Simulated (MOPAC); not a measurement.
# C2H3N (2h-azirine) at 3 levels

Aim: a comparison of 3 runs (PM3, PM6-ORG, RM1) of C2H3N (2h-azirine). 

The results are computed with MOPAC 23.2.5.

### Step 1. Starting point

The species is C2H3N (6 atoms), meant as a singlet with charge 0. As SMILES, `C1=NC1`. Geometry: relaxed at GFN2-xTB.

Bond lengths: C1–N2 1.250 Å, C1–C3 1.451 Å, N2–C3 1.501 Å, C1–H4 1.063 Å, C3–H5 1.082 Å, C3–H6 1.082 Å. Angles: C1–N2–C3 62.9°, N2–C1–C3 67.0°, C1–C3–N2 50.1°, N2–C1–H4 145.0°, C3–C1–H4 147.9°, C1–C3–H5 120.2°, C1–C3–H6 120.2°, N2–C3–H5 117.2°, N2–C3–H6 117.2°, H5–C3–H6 115.7°.

### Step 2. Energy and gradient at PM3 (run 1)

job.mop

```
DISP BONDS GRADIENTS 1SCF PM3 AUX(PRECISION=6) T=10M THREADS=1
C2H3N gradient

C     -0.553790 +1    -0.558370 +1    -0.290260 +1
N      0.402720 +1    -1.039470 +1     0.354190 +1
C      0.371620 +1     0.451400 +1     0.187220 +1
H     -1.444930 +1    -0.783200 +1    -0.823930 +1
H      1.095250 +1     0.888020 +1    -0.487920 +1
H      0.129130 +1     1.041610 +1     1.060700 +1
```

On the command line:

```sh
mopac job.mop
```

job.out:

```text
MOPAC v23.2.5
PM3 CALCULATION RESULTS
[...]
           Empirical Formula: C2 H3 N  =     6 atoms
      MOLECULAR POINT GROUP   :   Cs
[...]
     SCF FIELD WAS ACHIEVED
[...]
                              SUM =         75.37653 KCAL/MOL = FINAL HEAT OF FORMATION
          TOTAL ENERGY            =       -442.52413 EV
          ELECTRONIC ENERGY       =      -1189.07634 EV
          CORE-CORE REPULSION     =        746.55221 EV
          COSMO AREA              =         78.32 SQUARE ANGSTROMS
          COSMO VOLUME            =         60.88 CUBIC ANGSTROMS
          GRADIENT NORM           =        115.81931          =       47.28303 PER ATOM
          IONIZATION POTENTIAL    =         10.904912 EV
          HOMO LUMO ENERGIES (EV) =        -10.905  0.401
          NO. OF FILLED LEVELS    =          8
          MOLECULAR WEIGHT        =         41.0524         POINT GROUP:  Cs
[...]
                             CARTESIAN COORDINATES
   1    C       -0.553790000    -0.558370000    -0.290260000
   2    N        0.402720000    -1.039470000     0.354190000
   3    C        0.371620000     0.451400000     0.187220000
   4    H       -1.444930000    -0.783200000    -0.823930000
   5    H        1.095250000     0.888020000    -0.487920000
   6    H        0.129130000     1.041610000     1.060700000
           Empirical Formula: C2 H3 N  =     6 atoms
      MOLECULAR POINT GROUP   :   Cs
[...]
              NET ATOMIC CHARGES AND DIPOLE CONTRIBUTIONS
  ATOM NO.   TYPE          CHARGE      No. of ELECS.   s-Pop       p-Pop
    1          C          -0.106546        4.1065     1.22920     2.87735
    2          N          -0.100491        5.1005     1.73233     3.36816
    3          C          -0.121695        4.1217     1.15866     2.96304
    4          H           0.167686        0.8323     0.83231
    5          H           0.080502        0.9195     0.91950
    6          H           0.080544        0.9195     0.91946
 DIPOLE           X         Y         Z       TOTAL
 POINT-CHG.    -0.819     0.639    -0.574     1.186
 HYBRID        -0.644     0.670    -0.468     1.041
 SUM           -1.463     1.309    -1.042     2.222
[...]
 * JOB ENDED NORMALLY *
[...]
```

It took 0.06 s on 1 thread of Intel Xeon Platinum 8488C (Sapphire Rapids), shared host.

### Step 3. Energy and gradient at PM6-ORG (run 2)

input.mop

```
DISP GRADIENTS BONDS 1SCF PM6-ORG THREADS=1 AUX(PRECISION=6)
job C2H3N
C1=NC1
C -0.553790 1 -0.558370 1 -0.290260 1
N 0.402720 1 -1.039470 1 0.354190 1
C 0.371620 1 0.451400 1 0.187220 1
H -1.444930 1 -0.783200 1 -0.823930 1
H 1.095250 1 0.888020 1 -0.487920 1
H 0.129130 1 1.041610 1 1.060700 1
```

On the command line:

```sh
mopac input.mop
```

input.out:

```text
MOPAC v23.2.5
PM6-ORG CALCULATION RESULTS
[...]
           Empirical Formula: C2 H3 N  =     6 atoms
      MOLECULAR POINT GROUP   :   Cs
[...]
     SCF FIELD WAS ACHIEVED
[...]
                              SUM =         72.54857 KCAL/MOL = FINAL HEAT OF FORMATION
          TOTAL ENERGY            =       -458.38739 EV
          ELECTRONIC ENERGY       =      -1211.09810 EV
          CORE-CORE REPULSION     =        752.71070 EV
          COSMO AREA              =         78.32 SQUARE ANGSTROMS
          COSMO VOLUME            =         60.88 CUBIC ANGSTROMS
          GRADIENT NORM           =        111.07283          =       45.34529 PER ATOM
          IONIZATION POTENTIAL    =         10.878813 EV
          HOMO LUMO ENERGIES (EV) =        -10.879  0.367
          NO. OF FILLED LEVELS    =          8
          MOLECULAR WEIGHT        =         41.0524         POINT GROUP:  Cs
[...]
                             CARTESIAN COORDINATES
   1    C       -0.553790000    -0.558370000    -0.290260000
   2    N        0.402720000    -1.039470000     0.354190000
   3    C        0.371620000     0.451400000     0.187220000
   4    H       -1.444930000    -0.783200000    -0.823930000
   5    H        1.095250000     0.888020000    -0.487920000
   6    H        0.129130000     1.041610000     1.060700000
           Empirical Formula: C2 H3 N  =     6 atoms
      MOLECULAR POINT GROUP   :   Cs
[...]
              NET ATOMIC CHARGES AND DIPOLE CONTRIBUTIONS
  ATOM NO.   TYPE          CHARGE      No. of ELECS.   s-Pop       p-Pop
    1          C           0.007357        3.9926     1.04735     2.94530
    2          N          -0.178488        5.1785     1.87300     3.30548
    3          C          -0.115184        4.1152     0.98812     3.12707
    4          H           0.125184        0.8748     0.87482
    5          H           0.080554        0.9194     0.91945
    6          H           0.080576        0.9194     0.91942
 DIPOLE           X         Y         Z       TOTAL
 POINT-CHG.    -0.965     0.897    -0.691     1.488
 HYBRID        -0.320     0.238    -0.223     0.456
 SUM           -1.285     1.135    -0.914     1.943
[...]
 * JOB ENDED NORMALLY *
[...]
```

Wall time 0.04 s (1 thread of Intel Xeon Platinum 8488C (Sapphire Rapids), shared host).

### Step 4. Energy and forces at RM1 (run 3)

job.mop

```
RM1 GRADIENTS 1SCF DISP BONDS AUX(PRECISION=6) T=10M THREADS=1
RM1 gradient

C     -0.553790 1    -0.558370 1    -0.290260 1
N      0.402720 1    -1.039470 1     0.354190 1
C      0.371620 1     0.451400 1     0.187220 1
H     -1.444930 1    -0.783200 1    -0.823930 1
H      1.095250 1     0.888020 1    -0.487920 1
H      0.129130 1     1.041610 1     1.060700 1
```

On the command line:

```sh
mopac job.mop
```

job.out:

```text
MOPAC v23.2.5
RM1 CALCULATION RESULTS
[...]
           Empirical Formula: C2 H3 N  =     6 atoms
      MOLECULAR POINT GROUP   :   Cs
[...]
     SCF FIELD WAS ACHIEVED
[...]
                              SUM =         81.78637 KCAL/MOL = FINAL HEAT OF FORMATION
          TOTAL ENERGY            =       -499.65697 EV
          ELECTRONIC ENERGY       =      -1276.13172 EV
          CORE-CORE REPULSION     =        776.47476 EV
          COSMO AREA              =         78.32 SQUARE ANGSTROMS
          COSMO VOLUME            =         60.88 CUBIC ANGSTROMS
          GRADIENT NORM           =        153.46994          =       62.65384 PER ATOM
          IONIZATION POTENTIAL    =         11.028346 EV
          HOMO LUMO ENERGIES (EV) =        -11.028  0.740
          NO. OF FILLED LEVELS    =          8
          MOLECULAR WEIGHT        =         41.0524         POINT GROUP:  Cs
[...]
                             CARTESIAN COORDINATES
   1    C       -0.553790000    -0.558370000    -0.290260000
   2    N        0.402720000    -1.039470000     0.354190000
   3    C        0.371620000     0.451400000     0.187220000
   4    H       -1.444930000    -0.783200000    -0.823930000
   5    H        1.095250000     0.888020000    -0.487920000
   6    H        0.129130000     1.041610000     1.060700000
           Empirical Formula: C2 H3 N  =     6 atoms
      MOLECULAR POINT GROUP   :   Cs
[...]
              NET ATOMIC CHARGES AND DIPOLE CONTRIBUTIONS
  ATOM NO.   TYPE          CHARGE      No. of ELECS.   s-Pop       p-Pop
    1          C          -0.074289        4.0743     1.19983     2.87445
    2          N          -0.166097        5.1661     1.84575     3.32035
    3          C          -0.161858        4.1619     1.15541     3.00645
    4          H           0.188678        0.8113     0.81132
    5          H           0.106765        0.8932     0.89324
    6          H           0.106801        0.8932     0.89320
 DIPOLE           X         Y         Z       TOTAL
 POINT-CHG.    -1.094     0.958    -0.777     1.649
 HYBRID        -0.398     0.270    -0.275     0.554
 SUM           -1.492     1.228    -1.052     2.200
[...]
 * JOB ENDED NORMALLY *
[...]
```

It took 0.04 s on 1 thread of Intel Xeon Platinum 8488C (Sapphire Rapids), shared host.

### Step 5. All runs side by side

```
run    level  heat of formation (kcal/mol)  dipole moment (D)  HOMO energy (eV)  LUMO energy (eV)  wall time
  1      PM3                         75.38               2.22            -10.90              0.40     0.06 s
  2  PM6-ORG                         72.55               1.94            -10.88              0.37     0.04 s
  3      RM1                         81.79               2.20            -11.03              0.74     0.04 s
```

### Step 6. Summary of results

| quantity | value |
| --- | --- |
| run 3: total energy | -18.36205 Eh |
| run 3: dipole moment | 2.20 D |
| run 3: HOMO energy | -11.03 eV |
| run 3: LUMO energy | 0.74 eV |
| run 3: HOMO–LUMO gap | 11.77 eV |
| run 3: heat of formation at this unrelaxed shape | 81.8 kcal/mol |
| run 3: largest force on an atom | 4.524 eV/Å |

The dipole moment runs from 1.94 D (PM6-ORG) to 2.22 D (PM3). The HOMO–LUMO gap runs from 11.25 eV (PM6-ORG) to 11.77 eV (RM1). All runs together took 0.14 s, the longest 0.06 s.
